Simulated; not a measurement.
System: SiO, charge 1, doublet. SiO+ (parent SMILES [Si]=O, doublet).
B3LYP-D3(BJ)/def2-TZVP minimum from the program:
```xyz
2

Si     0.0000     0.0000    -0.5538
O      0.0000     0.0000     0.9691
```
Charge +1, spin multiplicity 2.

Total energies in aug-cc-pV(Q+d)Z, 9 correlated electrons, 6 frozen orbitals. Radicals and triplets start from unrestricted determinants; spin-orbit coupling is neglected. Correlated methods leave the cores frozen. No relativity. The UHF reference of OSi+ (parent SMILES O=[Si], doublet) is spin-contaminated (<S^2> up to 0.05 over the pure value in the sets run). The determinant of OSi+ (parent SMILES O=[Si], doublet) is a saddle point of the SCF energy; a lower one exists, which strains HF and MP2. The spin of OSi+ (parent SMILES O=[Si], doublet) was assumed, and the state is the lowest found at CCSD(T), though not at HF: the determinant with the lower SCF energy ends higher once correlation is included.

```csv
method,program,energy (Eh),minus CCSDT(Q) (mEh)
HF,unnamed code,-363.47086,342.36
MP2,unnamed code,-363.76717,46.05
CCSD,unnamed code,-363.79183,21.40
CCSD(T),unnamed code,-363.80868,4.54
CCSDT(Q),unnamed code,-363.81322,0.00
```

Rough core times of the program's runs on a shared machine: CCSD(T) 10 min, CCSDT(Q) 3 h.
